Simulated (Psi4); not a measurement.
# C4H4 (1-buten-3-yne) at CCSD(T)/cc-pVDZ

What is the vertical ionisation energy of C4H4 (1-buten-3-yne) at CCSD(T)/cc-pVDZ? Input form: a Python script.

The calculation is run with Psi4 1.11.

### 1 The structure to begin with

The species is C4H4 (8 atoms), meant as a singlet with charge 0. SMILES: `C#CC=C`. The coordinates come from a PBE0-D4/def2-TZVP relaxation.

Bond lengths: C1–C2 1.203 Å, C2–C3 1.418 Å, C3–C4 1.332 Å, C1–H5 1.064 Å, C3–H6 1.087 Å, C4–H7 1.083 Å, C4–H8 1.083 Å. Angles: C1–C2–C3 178.4°, C2–C3–C4 124.2°, C2–C1–H5 179.5°, C2–C3–H6 116.0°, C4–C3–H6 119.8°, C3–C4–H7 120.7°, C3–C4–H8 121.4°, H7–C4–H8 117.8°.

### 2 A single-point energy at CCSD(T)/cc-pVDZ

c4h4.xyz reads:

```xyz
8
C4H4
C     -1.091410     1.580200    -0.894340
C     -0.344360     0.836000    -0.315100
C      0.557310    -0.009980     0.378930
C      0.447630    -1.336260     0.433930
H     -1.757270     2.231190    -1.409380
H      1.379720     0.485740     0.888310
H      1.169620    -1.929270     0.981270
H     -0.361240    -1.857610    -0.063610
```

calc.py reads:

```python
import psi4

psi4.set_memory('2200 MB')
psi4.set_num_threads(1)
psi4.set_output_file('output.dat', False)

with open('c4h4.xyz') as f:
    atoms = ''.join(f.readlines()[2:])
geom = psi4.geometry('0 1\n' + atoms + 'symmetry c1\nno_reorient\nno_com')

psi4.set_options({
    'puream': True,
    'e_convergence': 1e-09,
    'd_convergence': 1e-08,
    'scf_type': 'pk',
    'num_frozen_docc': 4,
})

result, w = psi4.energy('ccsd(t)/cc-pVDZ', molecule=geom, return_wfn=True)
print(f'ccsd(t)/cc-pVDZ energy: {result:.10f} Eh')
for k, v in sorted(psi4.core.scalar_variables().items()):
    print(f'{k:45s} {v:18.10f}')
```

Launch:

```bash
python calc.py
```

output.dat:

```text
[...]
  Running in c1 symmetry.
[...]
  Nuclear repulsion =   90.450175795155275
[...]
  Multiplicity = 1
[...]
  Nalpha       = 14
  Nbeta        = 14
[...]
    Number of basis functions: 76
[...]
   @RHF iter   1:  -153.65462459907786   -9.79892e-01   3.98547e-03 DIIS/ADIIS
[...]
   @RHF iter  13:  -153.72119409225007   -2.33058e-12   5.34615e-09 DIIS
[...]
    Orbital Energies [Eh]
    ---------------------
    Doubly Occupied:
       1A    -11.264271     2A    -11.252614     3A    -11.242862
       4A    -11.235936     5A     -1.093140     6A     -1.004799
       7A     -0.841685     8A     -0.719032     9A     -0.671341
      10A     -0.621197    11A     -0.538430    12A     -0.464054
      13A     -0.393604    14A     -0.342365
[...]
  @RHF Final Energy:  -153.72119409225007
   => Energetics <=
    Nuclear Repulsion Energy =             90.4501757951552747
    One-Electron Energy =                -384.9720785129840124
    Two-Electron Energy =                 140.8007086255786930
    Total Energy =                       -153.7211940922500730
[...]
 Multipole Moments:
 ------------------------------------------------------------------------------------
     Multipole            Electronic (a.u.)      Nuclear  (a.u.)        Total (a.u.)
 ------------------------------------------------------------------------------------
 L = 1.  Multiply by 2.5417464519 to convert [e a0] to [Debye]
 Dipole X            :          4.1521462           -4.0707535            0.0813926
 Dipole Y            :        -10.2705205           10.1096757           -0.1608448
 Dipole Z            :          3.8180328           -3.7471190            0.0709138
 Magnitude           :                                                    0.1937126
[...]
      * MP2 total energy                      = -154.234004955887286
[...]
      * CCSD total energy                     = -154.267497255457386
[...]
      * CCSD(T) total energy                  = -154.290193822771329
```

The script printed:

```text
ccsd(t)/cc-pVDZ energy: -154.2901938228 Eh
(T) CORRECTION ENERGY                              -0.0226965673
CC D1 DIAGNOSTIC                                    0.0317425148
CC D2 DIAGNOSTIC                                    0.2027520265
CC NEW D1 DIAGNOSTIC                                0.0317425148
CC T1 DIAGNOSTIC                                    0.0117735080
CCSD CORRELATION ENERGY                            -0.5463031632
CCSD DOUBLES ENERGY                                -0.5463031632
CCSD ITERATIONS                                    16.0000000000
CCSD OPPOSITE-SPIN CORRELATION ENERGY              -0.4350365976
CCSD SAME-SPIN CORRELATION ENERGY                  -0.1112665656
CCSD SINGLES ENERGY                                 0.0000000000
CCSD TOTAL ENERGY                                -154.2674972555
CCSD(T) CORRELATION ENERGY                         -0.5689997305
CCSD(T) TOTAL ENERGY                             -154.2901938228
CURRENT CORRELATION ENERGY                         -0.5689997305
CURRENT ENERGY                                   -154.2901938228
CURRENT REFERENCE ENERGY                         -153.7211940923
DD SOLVATION ENERGY                                 0.0000000000
HF KINETIC ENERGY                                 153.5597138455
HF POTENTIAL ENERGY                              -307.2809079377
HF TOTAL ENERGY                                  -153.7211940923
HF VIRIAL RATIO                                     2.0010515795
MP2 CORRELATION ENERGY                             -0.5128108636
MP2 DOUBLES ENERGY                                 -0.5128108636
MP2 OPPOSITE-SPIN CORRELATION ENERGY               -0.3860908780
MP2 SAME-SPIN CORRELATION ENERGY                   -0.1267199856
MP2 SINGLES ENERGY                                 -0.0000000000
MP2 TOTAL ENERGY                                 -154.2340049559
NUCLEAR REPULSION ENERGY                           90.4501757952
ONE-ELECTRON ENERGY                              -384.9720785130
PCM POLARIZATION ENERGY                             0.0000000000
PE ENERGY                                           0.0000000000
SCF ITERATION ENERGY                             -153.7211940923
SCF ITERATIONS                                     13.0000000000
SCF TOTAL ENERGY                                 -153.7211940923
TWO-ELECTRON ENERGY                               140.8007086256
```

Run time: 83 s. Hardware: 1 thread of Intel Xeon at 2.50GHz (Skylake/Cascade Lake), shared host; peak memory 0.45 GiB.

### 3 The doublet cation, same level

c4h4.xyz is that of step 2.

c4h4.py reads:

```python
import psi4

psi4.set_memory('2200 MB')
psi4.set_num_threads(1)
psi4.set_output_file('c4h4.out', False)

with open('c4h4.xyz') as f:
    atoms = ''.join(f.readlines()[2:])
m = psi4.geometry('1 2\n' + atoms + 'symmetry c1')

options = {'basis': 'cc-pVDZ', 'reference': 'uhf', 'puream': True, 'e_convergence': 1e-09, 'd_convergence': 1e-08, 'scf_type': 'pk', 'num_frozen_docc': 4, 'maxiter': 100}
psi4.set_options(options)

E, wfn = psi4.energy('ccsd(t)', molecule=m, return_wfn=True)
print('E =', round(E, 9))
for k, v in sorted(psi4.core.scalar_variables().items()):
    print(f'{k:45s} {v:18.10f}')
```

Launch:

```bash
python c4h4.py
```

c4h4.out:

```text
[...]
  Running in c1 symmetry.
[...]
  Nuclear repulsion =   90.450175795155275
[...]
  Multiplicity = 2
[...]
  Nalpha       = 14
  Nbeta        = 13
[...]
    Number of basis functions: 76
[...]
   @UHF iter   1:  -153.36934448369186   -6.94611e-01   2.87188e-03 DIIS/ADIIS
[...]
   @UHF iter  23:  -153.42194846085968   -2.27374e-12   7.13524e-09 DIIS
[...]
   @S^2 Observed:                8.901149535E-01
[...]
    Orbital Energies [Eh]
    ---------------------
    Alpha Occupied:
       1A    -11.534245     2A    -11.529364     3A    -11.527621
       4A    -11.514959     5A     -1.369475     6A     -1.303459
       7A     -1.100134     8A     -0.973611     9A     -0.928702
      10A     -0.879558    11A     -0.782337    12A     -0.740784
      13A     -0.666225    14A     -0.647876
    Alpha Virtual:
      15A     -0.146972    16A     -0.043534    17A      0.026695
      18A      0.033210    19A      0.038408    20A      0.044826
      21A      0.080319    22A      0.208260    23A      0.233140
      24A      0.292154    25A      0.335427    26A      0.399222
[...]
  @UHF Final Energy:  -153.42194846085968
   => Energetics <=
    Nuclear Repulsion Energy =             90.4501757951552747
    One-Electron Energy =                -377.6424279219819482
    Two-Electron Energy =                 133.7703036659670204
    Total Energy =                       -153.4219484608596815
  UHF NO Occupations:
  HONO-2 :   12  A 1.9903717
  HONO-1 :   13  A 1.9406772
[...]
 Multipole Moments:
 ------------------------------------------------------------------------------------
     Multipole            Electronic (a.u.)      Nuclear  (a.u.)        Total (a.u.)
 ------------------------------------------------------------------------------------
 L = 1.  Multiply by 2.5417464519 to convert [e a0] to [Debye]
 Dipole X            :         -0.7801172            0.7451945           -0.0349227
 Dipole Y            :          1.6182441           -1.8506709           -0.2324268
 Dipole Z            :         -0.6869596            0.6859619           -0.0009978
 Magnitude           :                                                    0.2350379
[...]
      * MP2 total energy                      = -153.876891701085725
[...]
      * CCSD total energy                     = -153.922914443516532
[...]
      * CCSD(T) total energy                     = -153.942967006400664
```

Wall time 4 min (1 thread of Intel Xeon at 2.50GHz (Skylake/Cascade Lake), shared host); peak memory 0.46 GiB.

### 4 Results

At CCSD(T)/cc-pVDZ, 4 core orbitals frozen:

| quantity | value |
| --- | --- |
| singlet C4H4: total energy | -154.29019 Eh |
| singlet C4H4: HOMO energy (Hartree–Fock orbitals) | -9.32 eV |
| singlet C4H4: LUMO energy (Hartree–Fock orbitals) | 3.16 eV |
| singlet C4H4: HOMO–LUMO gap (Hartree–Fock orbitals) | 12.48 eV |
| singlet C4H4: correlation energy (4 core orbitals frozen) | -569.0 mEh |
| singlet C4H4: (T) correction | -22.70 mEh |
| singlet C4H4: T1 diagnostic | 0.012 |
| doublet cation: total energy | -153.94297 Eh |
| doublet cation: HOMO energy (Hartree–Fock orbitals) (highest over α and β) | -17.63 eV |
| doublet cation: LUMO energy (Hartree–Fock orbitals) (lowest over α and β) | -7.08 eV |
| doublet cation: correlation energy (4 core orbitals frozen) | -521.0 mEh |
| doublet cation: (T) correction | -20.05 mEh |
| doublet cation: ⟨S²⟩ of the reference determinant | 0.890 |
| doublet cation: T1 diagnostic | 0.037 |
| vertical ionisation energy (to the doublet cation) | 9.449 eV |

What this shows: Removing an electron at fixed nuclei costs 9.45 eV (912 kJ/mol). The triples (singlet C4H4) make up 4.0 % of the correlation energy. ⟨S²⟩ (doublet cation) is 0.89 where a pure doublet has 0.75: the reference is spin-contaminated. The triples (doublet cation) make up 3.8 % of the correlation energy.
